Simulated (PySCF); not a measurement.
Isomers of C5H8, one GFN2-xTB conformer each. Single-point energies are computed at PBE0/pcSseg-1 (PySCF, gas phase, no added dispersion term), electronic only.

```csv
SMILES,GFN2-xTB relative energy (kcal/mol)
C=C1CCC1,15.1
C=CCC=C,30.7
C=CC(=C)C,24.0
C=C1C[C@@H]1C,28.3
C=C=C(C)C,29.9
C1=CCCC1,0.0
CC=C=CC,30.6
```

Conformers: `[CH2:1]=[CH:2][CH2:3][CH:4]=[CH2:5]` with C1–C2–C3–C4 117°, C2–C3–C4–C5 117°; `[CH2:1]=[CH:2][C:3](=[CH2:4])[CH3:5]` with C1–C2–C3–C4 180°; `[CH:1]1=[CH:2][CH2:3][CH2:4][CH2:5]1` with C1–C2–C3–C4 -11°, C2–C3–C4–C5 17°, C3–C4–C5–C1 -17°, C2–C1–C5–C4 11°.

What does PBE0/pcSseg-1 give for the same structures?

```csv
SMILES,PBE0/pcSseg-1 E (Eh),PBE0/pcSseg-1 (kcal/mol),GFN2-xTB (kcal/mol),point group
C1=CCCC1,-195.05929,0.0,0.0,Cs
C=CC(=C)C,-195.03671,14.2,24.0,Cs
C=C1CCC1,-195.02650,20.6,15.1,C2v
C=CCC=C,-195.02490,21.6,30.7,C2
C=C=C(C)C,-195.01930,25.1,29.9,C2v
CC=C=CC,-195.01856,25.6,30.6,C2
C=C1C[C@@H]1C,-195.01181,29.8,28.3,C1
```

Both levels put the same isomer lowest; measured from each level's own lowest isomer, the values differ by up to 9.8 kcal/mol (C=CC(=C)C: 24.0 against 14.2). As drawn, the highest has a three-membered ring, which the lowest lacks. Neighbours under 2.5 kcal/mol apart (C=C1CCC1 and C=CCC=C; C=C=C(C)C and CC=C=CC) can change places with a better method, another conformer or zero-point energy.

Which frontier levels, dipoles and rotational constants go with these structures?

| SMILES | HOMO (eV, PBE0/pcSseg-1) | LUMO (eV) | dipole (D) | A, B, C (MHz) |
| --- | --- | --- | --- | --- |
| C1=CCCC1 | -6.88 | 0.77 | 0.21 | 7397, 7342, 3987 |
| C=CC(=C)C | -6.74 | -0.71 | 0.28 | 8669, 4226, 2892 |
| C=C1CCC1 | -7.01 | 0.30 | 0.51 | 10798, 4659, 3466 |
| C=CCC=C | -7.40 | -0.05 | 0.11 | 19666, 2415, 2392 |
| C=C=C(C)C | -6.91 | 0.68 | 0.63 | 8426, 3649, 2676 |
| CC=C=CC | -7.12 | 0.70 | 0.26 | 17168, 2284, 2206 |
| C=C1C[C@@H]1C | -7.43 | 0.28 | 0.47 | 9295, 4103, 3220 |

Time and hardware: 7 timed runs behind this (PBE0/pcSseg-1 NMR shielding; inputs of 13 atoms) needed 8.3 to 15 s of wall time each (median 9.6 s), on one thread (processor not recorded).
